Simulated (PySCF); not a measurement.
Gas-phase reaction: C2HF3 + C4H6 (butadiene) + 4 H2 = 3 C2H5F

Method: PySCF energies plus ideal-gas RRHO corrections (1 bar). † marks an energy on the PBE0/def2-TZVP geometry and frequencies; other levels use their own. 6-31G* has spherical d functions here. All species are closed-shell singlets. B3LYP is the form with VWN-RPA correlation.

PBE/def2-TZVP† gives ΔH°(298 K) = -413 kJ.

Task: What do B3LYP/6-31G*, HF/6-31G*, PBE0/def2-TZVP give?

Result: B3LYP/6-31G*: -425 kJ; HF/6-31G*: -496 kJ; PBE0/def2-TZVP: -466 kJ. For scale, ΔH°(298 K) is -413 kJ at this level, -442 kJ at ωB97M-V/def2-TZVP†, and runs from -550 to -358 kJ over the 20 levels computed.
